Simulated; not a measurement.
Pulling on the O1–O2 bond in O2 (multiplicity 3 held). Energies count from the point at 1.204 Å.


Restricted levels (R-, RO-) in cc, def2 and unpolarised 6-31G sets keep to the state of the molecule at rest. Active spaces are followed from rest. Levels need not reach the same state.

Correlated levels freeze the cores.

The values were computed with Gaussian orbitals.

Q: What is the computed energy at R = 4.817 Å (FIC-MRCISD+Q on CASSCF(12,8)/cc-pVTZ)?

A: 112.3 kcal/mol

Q: Give the energy at R = 4.817 Å at the level RO-B3LYP/cc-pVTZ.

A: 254.4 kcal/mol

Q: What energy at R = 4.817 Å does CASSCF(12,8)/cc-pVTZ give?

A: 91.5 kcal/mol

Doubts at one or more of the structures used: a restricted determinant that unrestricted orbitals would lower (RO-B3LYP/cc-pVTZ).
